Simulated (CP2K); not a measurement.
# CH7NSi (SMILES C[SiH2]N) at AM1

What is the energy difference between two shapes of CH7NSi at AM1? 

The calculation is run with CP2K 2026.2.

1 further run of the same task is left out (it didn't finish).

**1. The system as given**

CH7NSi: 10 atoms, total charge 0, spin state singlet. As SMILES, `C[SiH2]N`. Geometry: relaxed at PBE0-D4/def2-TZVP. This is one conformer, not always the lowest.

Bond lengths: C1–Si2 1.871 Å, Si2–N3 1.720 Å, C1–H4 1.094 Å, C1–H5 1.093 Å, C1–H6 1.093 Å, Si2–H7 1.489 Å, Si2–H8 1.489 Å, N3–H9 1.007 Å, N3–H10 1.007 Å. Some angles: C1–Si2–N3 116.4°, C1–Si2–H7 108.4°, C1–Si2–H8 108.4°, N3–Si2–H7 106.9°, N3–Si2–H8 106.9°, Si2–C1–H4 110.5°, Si2–C1–H5 111.2°, Si2–C1–H6 111.2°, Si2–N3–H9 120.7°, Si2–N3–H10 120.7°.

**2. Energy and gradient at AM1**

The input, job.inp:

```
&FORCE_EVAL
  METHOD QS
  &DFT
    ! Quickstep
    &QS
      METHOD AM1
      EPS_DEFAULT 1.0E-10
      &SE
        &COULOMB
          CUTOFF [angstrom] 50
          RC_RANGE [angstrom] 0
        &END
        &EXCHANGE
          CUTOFF [angstrom] 50
          RC_RANGE [angstrom] 0
        &END
      &END
    &END
    &POISSON
      PERIODIC NONE
      POISSON_SOLVER ANALYTIC
    &END
    &SCF
      SCF_GUESS ATOMIC
      EPS_SCF 1.0E-06
      MAX_SCF 50
      &OT
        MINIMIZER DIIS
        PRECONDITIONER FULL_SINGLE_INVERSE
      &END
      &OUTER_SCF
        EPS_SCF 1.0E-06
        MAX_SCF 8
      &END
    &END
    ! extra output
    &PRINT
      &MOMENTS
        PERIODIC F
        REFERENCE COM
        MAX_MOMENT 1
      &END
      &MO_CUBES
        NLUMO 5
        NHOMO -1
        WRITE_CUBE F
      &END
      &HIRSHFELD OFF
      &END
    &END
  &END
  &SUBSYS
    ! vacuum box
    &CELL
      ABC 16.1 15.1 15.2
      PERIODIC NONE
    &END
    &COORD
      C     -1.164000     0.523700    -0.550500
      Si     0.201300    -0.665200    -0.076700
      N      1.478100    -0.020900     0.879700
      H     -1.921800     0.016300    -1.155000
      H     -0.773200     1.361000    -1.134500
      H     -1.657900     0.930900     0.335700
      H      0.818500    -1.192400    -1.324900
      H     -0.399200    -1.784200     0.700500
      H      2.165200     0.593000     0.474400
      H      1.336200     0.186700     1.854400
    &END
    &TOPOLOGY
      &CENTER_COORDINATES
      &END
    &END
  &END
  &PRINT
    &FORCES ON
    &END
  &END
&END

&GLOBAL
  PROJECT job
  RUN_TYPE ENERGY_FORCE
  PRINT_LEVEL MEDIUM
&END
```

Launch:

```bash
$ OMP_NUM_THREADS=1 cp2k.psmp -i job.inp > job.out 2>&1
```

Output:

```text
CP2K| version string:                                       CP2K version 2026.2
[...]
 GLOBAL| Method name                                                        CP2K
[...]
 GLOBAL| Run type                                                   ENERGY_FORCE
[...]
                             - Atoms:                                         10
[...]
                             - Spherical basis functions:                     19
[...]
 Number of electrons:                                                         20
[...]
     1 OT DIIS     0.80E-01    0.0     0.32641461       -14.9751138362 -1.50E+01
[...]
    10 OT DIIS     0.80E-01    0.0     0.00000068       -18.9701881384 -4.66E-11
  *** SCF run converged in    10 steps ***
  Core-core repulsion energy [eV]:                           1005.50967908656548
  Core Hamiltonian energy [eV]:                              -799.07996036038378
  Two-electron integral energy [eV]:                        -1445.26957998459375
  Electronic energy [eV]:                                   -1521.71475035268077
  Total energy [eV]:                                         -516.20507126611517
  Atomic reference energy [eV]:                               514.82663212376895
  Heat of formation [kcal/mol]:                               -31.78756429395996
[...]
 SE_DIPOLE| Moment [Debye]          0.13298636      -1.12804429      -0.25224079
 SE_DIPOLE| Derivative [a.u.]       0.00000000       0.00000000       0.00000000
 *** WARNING in qs_scf_post_se.F:140 :: Printing of MO cube files not ***
 *** implemented for Semi-Empirical method.                           ***
 ENERGY| Total FORCE_EVAL ( QS ) energy [hartree]            -18.970188138451672
 FORCES| Atomic forces [hartree/bohr]
 FORCES|   Atom     x               y               z               |f|
 FORCES|      1  2.06747360E-02 -1.73394511E-02  7.44155080E-03   2.79906761E-02
 FORCES|      2  3.87867126E-03 -2.77966952E-03  1.50913058E-03   5.00481053E-03
 FORCES|      3 -4.61092388E-03  2.14455988E-02  3.54119611E-03   2.22196849E-02
 FORCES|      4 -9.69878126E-03 -6.49561735E-03 -7.73252497E-03   1.40018336E-02
 FORCES|      5  5.07683951E-03  1.10885439E-02 -7.65696215E-03   1.43999713E-02
 FORCES|      6 -6.49577995E-03  5.41824936E-03  1.15593178E-02   1.43237709E-02
 FORCES|      7 -5.87241736E-03  2.01714320E-03  5.04188271E-03   7.99842069E-03
 FORCES|      8  7.47938924E-04  5.23041317E-03 -5.99842955E-03   7.99360943E-03
 FORCES|      9 -9.40925719E-03 -1.29992837E-02  8.72810508E-03   1.82673292E-02
 FORCES|     10  5.70897391E-03 -5.58592683E-03 -1.64332664E-02   1.82714862E-02
 FORCES| Sum    -1.66533454E-16  4.16333634E-17  3.05311332E-16
 FORCES| Total atomic force                                       3.50259529E-16
[...]
```

Wall time 0.54 s (1 thread of Arm Neoverse V2, shared host).

**3. The distorted shape**

The input, gas.inp:

```
&GLOBAL
  PROJECT gas
  RUN_TYPE ENERGY_FORCE
  PRINT_LEVEL MEDIUM
&END GLOBAL

&FORCE_EVAL
  METHOD QUICKSTEP
  &DFT
    &QS
      METHOD AM1
      EPS_DEFAULT 1.0E-10
      &SE
        &COULOMB
          CUTOFF [angstrom] 50
          RC_RANGE [angstrom] 0
        &END COULOMB
        &EXCHANGE
          CUTOFF [angstrom] 50
          RC_RANGE [angstrom] 0
        &END EXCHANGE
      &END SE
    &END QS
    &POISSON
      PERIODIC NONE
      POISSON_SOLVER ANALYTIC
    &END POISSON
    &SCF
      SCF_GUESS ATOMIC
      EPS_SCF 1.0E-06
      MAX_SCF 50
      &OT
        MINIMIZER DIIS
        PRECONDITIONER FULL_SINGLE_INVERSE
      &END OT
      &OUTER_SCF
        EPS_SCF 1.0E-06
        MAX_SCF 8
      &END OUTER_SCF
    &END SCF
    &PRINT
      &MOMENTS
        PERIODIC F
        REFERENCE COM
        MAX_MOMENT 1
      &END MOMENTS
      &MO_CUBES
        NLUMO 5
        NHOMO -1
        WRITE_CUBE F
      &END MO_CUBES
      &HIRSHFELD OFF
      &END HIRSHFELD
    &END PRINT
  &END DFT
  &SUBSYS
    &CELL
      ABC 16.1 15.2 15.2
      PERIODIC NONE
    &END CELL
    &COORD
      C     -1.075457     0.467661    -0.565251
      Si     0.217770    -0.721852    -0.048851
      N      1.477468    -0.020712     0.855413
      H     -1.883914     0.058219    -1.179754
      H     -0.758644     1.345626    -1.130597
      H     -1.630109     0.965885     0.306097
      H      0.839040    -1.196196    -1.410598
      H     -0.498416    -1.809298     0.686020
      H      2.215999     0.660949     0.382620
      H      1.253895     0.207038     1.789323
    &END COORD
    &TOPOLOGY
      &CENTER_COORDINATES
      &END CENTER_COORDINATES
    &END TOPOLOGY
  &END SUBSYS
  &PRINT
    &FORCES ON
    &END FORCES
  &END PRINT
&END FORCE_EVAL
```

Launch:

```bash
$ OMP_NUM_THREADS=1 cp2k.psmp -i gas.inp > gas.out 2>&1
```

Output:

```text
CP2K| version string:                                       CP2K version 2026.2
[...]
 GLOBAL| Method name                                                        CP2K
[...]
 GLOBAL| Run type                                                   ENERGY_FORCE
[...]
                             - Atoms:                                         10
[...]
                             - Spherical basis functions:                     19
[...]
 Number of electrons:                                                         20
[...]
     1 OT DIIS     0.80E-01    0.0     0.32527070       -15.0148466536 -1.50E+01
[...]
    11 OT DIIS     0.80E-01    0.0     0.00000090       -18.9533866561 -2.37E-10
  *** SCF run converged in    11 steps ***
  Core-core repulsion energy [eV]:                           1005.34675718505821
  Core Hamiltonian energy [eV]:                              -798.35052801581799
  Two-electron integral energy [eV]:                        -1445.48821769939809
  Electronic energy [eV]:                                   -1521.09463686551703
  Total energy [eV]:                                         -515.74787968045882
  Atomic reference energy [eV]:                               514.82663212376895
  Heat of formation [kcal/mol]:                               -21.24447502926237
[...]
 SE_DIPOLE| Moment [Debye]          0.04915247      -1.11403381      -0.39722334
 SE_DIPOLE| Derivative [a.u.]       0.00000000       0.00000000       0.00000000
 *** WARNING in qs_scf_post_se.F:140 :: Printing of MO cube files not ***
 *** implemented for Semi-Empirical method.                           ***
 ENERGY| Total FORCE_EVAL ( QS ) energy [hartree]            -18.953386656108169
 FORCES| Atomic forces [hartree/bohr]
 FORCES|   Atom     x               y               z               |f|
 FORCES|      1 -1.36666791E-02  1.13121916E-02  2.68225379E-02   3.21588609E-02
 FORCES|      2  3.45221100E-03 -6.79949947E-03 -3.30581264E-02   3.39262535E-02
 FORCES|      3  3.48578262E-02  4.61663872E-02 -2.91824948E-02   6.47921396E-02
 FORCES|      4 -7.90598193E-03 -1.46479770E-02 -7.40697494E-03   1.82189753E-02
 FORCES|      5  1.65406552E-02  1.04872974E-02 -1.05627827E-02   2.22519451E-02
 FORCES|      6  9.67112262E-03 -1.22559396E-02 -4.61060622E-03   1.62787088E-02
 FORCES|      7 -1.27549723E-02  4.37429655E-03  2.63467091E-02   2.95968388E-02
 FORCES|      8  8.14525994E-03  6.53143880E-03 -5.75968138E-03   1.19238786E-02
 FORCES|      9 -5.23222206E-02 -4.94679489E-02  3.88037941E-02   8.17950315E-02
 FORCES|     10  1.39827790E-02  4.29975352E-03 -1.39237456E-03   1.46950568E-02
 FORCES| Sum     1.45716772E-16 -1.38777878E-17 -9.71445147E-17
 FORCES| Total atomic force                                       1.75678762E-16
[...]
```

Wall time 0.54 s (1 thread of Arm Neoverse V2, shared host).

**4. What came out**

At AM1:

| quantity | value |
| --- | --- |
| first shape: total energy | -18.97019 Eh |
| first shape: dipole moment | 1.16 D |
| first shape: heat of formation at this unrelaxed shape | -31.8 kcal/mol |
| first shape: largest force on an atom | 1.439 eV/Å |
| distorted shape: total energy | -18.95339 Eh |
| distorted shape: dipole moment | 1.18 D |
| distorted shape: heat of formation at this unrelaxed shape | -21.2 kcal/mol |
| distorted shape: largest force on an atom | 4.206 eV/Å |
| energy change with the atoms displaced | 0.457 eV |

With the atoms displaced the energy rises by 0.46 eV (10.5 kcal/mol). The first shape isn't relaxed at this level, so the change isn't measured from a minimum. The largest force (first shape) is 1.44 eV/Å: the shape isn't a stationary point for this species at this level.
